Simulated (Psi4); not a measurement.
**C2H3N3 (1H-1,2,4-triazole) at wB97X/def2-SVP**

What is the vertical singlet–triplet gap of C2H3N3 (1H-1,2,4-triazole) at wB97X/def2-SVP? 

The calculation is run with Psi4 1.11.

**1. Starting point**

C2H3N3 has 8 atoms, charge 0, and is taken as a singlet. As SMILES, `c1nc[nH]n1`. The coordinates come from a PBE0-D4/def2-TZVP relaxation.

Bond lengths: C1–N2 1.355 Å, N2–C3 1.313 Å, C3–N4 1.340 Å, C1–N5 1.316 Å, N4–N5 1.340 Å, C1–H6 1.079 Å, C3–H7 1.080 Å, N4–H8 1.005 Å. Some angles: C1–N2–C3 102.7°, N2–C1–N5 115.0°, N2–C3–N4 109.8°, C3–N4–N5 110.5°, C1–N5–N4 102.0°, N2–C1–H6 123.3°, N5–C1–H6 121.6°, N2–C3–H7 126.7°, N4–C3–H7 123.6°, C3–N4–H8 129.4°.

**2. Energy and forces at wB97X/def2-SVP**

Contents of job.in:

```
memory 2.2 GB

molecule m {
  0 1
  C     -1.00336898     2.08438681    -0.31116230
  N      1.44734124     1.80559552     0.37618778
  C      1.70525106    -0.65923096     0.48524387
  N     -0.48832413    -1.77721183    -0.10926396
  N     -2.25599284    -0.04038345    -0.62820166
  H     -1.89014186     3.90033803    -0.58573951
  H      3.39899369    -1.68675064     0.97283101
  H     -0.91375817    -3.62674348    -0.19991413
  units au
  symmetry c1
  no_reorient
  no_com
}

set {
  basis def2-SVP
  puream true
  e_convergence 1e-09
  d_convergence 1e-08
  scf_type pk
  dft_radial_points 99
  dft_spherical_points 590
}

result, w = gradient('wb97x', return_wfn=True)
oeprop(w, 'MAYER_INDICES', 'QUADRUPOLE', 'LOWDIN_CHARGES', title='WB97X')
print_variables()
```

The run is started by

```console
$ psi4 job.in job.out -n 1
```

job.out, cut to the lines that bear on the results:

```text
[...]
  Running in c1 symmetry.
[...]
  Nuclear repulsion =  166.512759371172876
[...]
  Multiplicity = 1
[...]
  Nalpha       = 18
  Nbeta        = 18
[...]
    Number of basis functions: 85
[...]
   @RKS iter   1:  -241.89990184258204   -9.10179e-02   5.42379e-03 DIIS/ADIIS
[...]
   @RKS iter  13:  -242.01154256887938   -2.01794e-12   4.29411e-09 DIIS
[...]
    Orbital Energies [Eh]
    ---------------------
    Doubly Occupied:
       1A    -14.498639     2A    -14.430255     3A    -14.396169
       4A    -10.344040     5A    -10.314125     6A     -1.217758
       7A     -1.023428     8A     -0.957397     9A     -0.766097
      10A     -0.742431    11A     -0.690770    12A     -0.593890
      13A     -0.582860    14A     -0.534076    15A     -0.436733
      16A     -0.408124    17A     -0.386482    18A     -0.375607
[...]
  @RKS Final Energy:  -242.01154256887938
   => Energetics <=
    Nuclear Repulsion Energy =            166.5127593711728764
    One-Electron Energy =                -656.3821138150032084
    Two-Electron Energy =                 270.7865058267555014
    DFT Exchange-Correlation Energy =     -22.9286939518045472
    Empirical Dispersion Energy =           0.0000000000000000
    VV10 Nonlocal Energy =                  0.0000000000000000
    Total Energy =                       -242.0115425688793778
[...]
  -Total Gradient:
     Atom            X                  Y                   Z
    ------   -----------------  -----------------  -----------------
       1       -0.000830024754     0.004164344443    -0.000300705008
       2       -0.001924022775     0.000061422070    -0.000529868529
       3        0.000975588590    -0.006004962825     0.000357492188
       4        0.005590162643    -0.004006589502     0.001621159224
       5       -0.001876449730     0.002007836195    -0.000551782081
       6        0.003554489158    -0.007347890876     0.001102123530
       7       -0.006516769217     0.004306989683    -0.001882109913
       8        0.001016132914     0.006775053148     0.000181323435
[...]
 Multipole Moments:
 ------------------------------------------------------------------------------------
     Multipole            Electronic (a.u.)      Nuclear  (a.u.)        Total (a.u.)
 ------------------------------------------------------------------------------------
 L = 1.  Multiply by 2.5417464519 to convert [e a0] to [Debye]
 Dipole X            :          4.4769438           -4.2724440            0.2044998
 Dipole Y            :         -8.2151996            7.0537807           -1.1614189
 Dipole Z            :          1.3717980           -1.2972781            0.0745199
 Magnitude           :                                                    1.1816375
 L = 2.  Multiply by 1.3450342976 to convert [e a0^2] to [Debye ang]
 Quadrupole XX       :       -114.6608749           91.4078570          -23.2530179
 Quadrupole XY       :          1.3368317           -4.0789493           -2.7421175
[...]
```

Run time: 35 s. Hardware: 1 thread of AMD EPYC 7R43 (Zen 3), shared host; peak memory 1.3 GiB.

**3. The triplet: the energy at U-wB97X/def2-SVP**

Contents of c2h3n3.py:

```python
import psi4

psi4.set_memory('2200 MB')
psi4.set_num_threads(1)
psi4.core.set_output_file('output.dat', False)

mol = psi4.geometry("""
0 3
C     -0.530960     1.103010    -0.164660
N      0.765900     0.955480     0.199070
C      0.902380    -0.348850     0.256780
N     -0.258410    -0.940460    -0.057820
N     -1.193820    -0.021370    -0.332430
H     -1.000220     2.063970    -0.309960
H      1.798670    -0.892590     0.514800
H     -0.483540    -1.919190    -0.105790
units angstrom
symmetry c1
no_reorient
no_com
""")

options = {'basis': 'def2-SVP', 'reference': 'uks', 'puream': True, 'e_convergence': 1e-09, 'd_convergence': 1e-08, 'scf_type': 'pk', 'dft_radial_points': 99, 'dft_spherical_points': 590, 'maxiter': 100}
psi4.set_options(options)

e, wfn = psi4.energy('wb97x', return_wfn=True)
psi4.oeprop(wfn, 'QUADRUPOLE', 'WIBERG_LOWDIN_INDICES', 'MAYER_INDICES')
print(f'total energy {e:.8f} hartree = {e * 27.211386:.5f} eV')
```

The run is started by

```console
$ python c2h3n3.py
```

output.dat, cut to the lines that bear on the results:

```text
[...]
  Running in c1 symmetry.
[...]
  Nuclear repulsion =  166.512759256757988
[...]
  Multiplicity = 3
[...]
  Nalpha       = 19
  Nbeta        = 17
[...]
    Number of basis functions: 85
[...]
   @UKS iter   1:  -241.70279417023039    1.06090e-01   5.53905e-03 ADIIS/DIIS
[...]
   @UKS iter  21:  -241.82583166042878   -7.67386e-13   3.64803e-09 DIIS
[...]
   @S^2 Observed:                2.045857620E+00
[...]
  @UKS Final Energy:  -241.82583166042878
   => Energetics <=
    Nuclear Repulsion Energy =            166.5127592567579882
    One-Electron Energy =                -656.1922289730773628
    Two-Electron Energy =                 270.8333351979647432
    DFT Exchange-Correlation Energy =     -22.9796971420741620
    Empirical Dispersion Energy =           0.0000000000000000
    VV10 Nonlocal Energy =                  0.0000000000000000
    Total Energy =                       -241.8258316604288041
[...]
 Multipole Moments:
 ------------------------------------------------------------------------------------
     Multipole            Electronic (a.u.)      Nuclear  (a.u.)        Total (a.u.)
 ------------------------------------------------------------------------------------
 L = 1.  Multiply by 2.5417464519 to convert [e a0] to [Debye]
 Dipole X            :          4.3657857           -4.2724440            0.0933416
 Dipole Y            :         -8.0067418            7.0537807           -0.9529611
 Dipole Z            :          1.3376673           -1.2972781            0.0403892
 Magnitude           :                                                    0.9583730
 L = 2.  Multiply by 1.3450342976 to convert [e a0^2] to [Debye ang]
 Quadrupole XX       :       -114.7105896           91.4078571          -23.3027325
 Quadrupole XY       :          1.0013198           -4.0789494           -3.0776296
[...]
```

On the terminal:

```text
total energy -241.82583166 hartree = -6580.41605 eV
```

Run time: 69 s. Hardware: 1 thread of AMD EPYC 7R43 (Zen 3), shared host; peak memory 1.3 GiB.

**4. What came out**

At wB97X/def2-SVP:

```
                                        quantity          value
                           singlet: total energy  -242.01154 Eh
                          singlet: dipole moment         3.00 D
                            singlet: HOMO energy      -10.22 eV
                            singlet: LUMO energy        2.55 eV
                          singlet: HOMO–LUMO gap       12.77 eV
               singlet: largest force on an atom     0.424 eV/Å
                           triplet: total energy  -241.82583 Eh
                          triplet: dipole moment         2.44 D
     triplet: HOMO energy (highest over α and β)       -5.08 eV
      triplet: LUMO energy (lowest over α and β)       -2.36 eV
                                   triplet: ⟨S²⟩          2.046
vertical energy of the triplet above the singlet       5.053 eV
```

In words: At this shape the triplet lies 5.05 eV (117 kcal/mol) above the singlet. The largest force (singlet) is 0.42 eV/Å: the shape isn't a stationary point for this species at this level.
